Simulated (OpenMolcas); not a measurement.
**A ladder of methods for C3H4F2 (SMILES C/C(F)=C\F)**

C3H4F2: 9 atoms, total charge 0, spin state singlet. SMILES: `C/C(F)=C\F`. Geometry: relaxed at PBE0-D4/def2-TZVP.

```xyz
9

C    -0.0836   -0.9056   -0.7071
C     0.4636    0.1938    0.1109
F     1.8039    0.3066    0.0672
C    -0.1908    1.0618    0.8647
F    -1.5259    1.0182    0.9628
H    -1.1689   -0.9341   -0.6233
H     0.3243   -1.8647   -0.3768
H     0.1890   -0.7701   -1.7573
H     0.2769    1.8479    1.4419
```

Each level gives the energy change with the C2–C4 bond stretched from 1.323 to 1.521 Å (eV). The values are calculated.

```csv
level,kind,program,value (eV),less CCSD(T)/6-31G*
HF/6-31G* (spherical functions) (unrestricted),Hartree–Fock,OpenMolcas,0.83,+0.12
SVWN5/6-31G* (spherical functions) (restricted),LDA,OpenMolcas,0.76,+0.05
BLYP/6-31G* (spherical functions) (restricted),GGA,OpenMolcas,0.61,-0.10
revPBE/6-31G* (spherical functions) (restricted),GGA,OpenMolcas,0.59,-0.12
r2SCAN/6-31G* (spherical functions) (restricted),meta-GGA,OpenMolcas,0.76,+0.05
B3LYP/6-31G* (spherical functions) (restricted),global hybrid,OpenMolcas,0.79,+0.08
BHLYP/6-31G* (spherical functions) (restricted),global hybrid,OpenMolcas,1.01,+0.30
CCSD(T)/6-31G* (spherical functions) (restricted),coupled cluster or CI,OpenMolcas,0.71,0.00
```

CCSD(T)/6-31G* (spherical functions) (restricted) is the highest level here, not the true value. The first shape isn't each level's own minimum. The values span 0.59 to 1.01 eV. Spin contamination of the reference (⟨S²⟩ at least 0.1 too high) touches HF/6-31G*.

Run times: 16 timed runs behind this (inputs of 9 atoms) took 6.3 to 83 s of wall time each (median 32 s), on one thread of AMD EPYC 7R43 (Zen 3) or Arm Neoverse V2. Launch command of the longest: `pymolcas job.input > job.log`. The hosts were shared with other jobs.
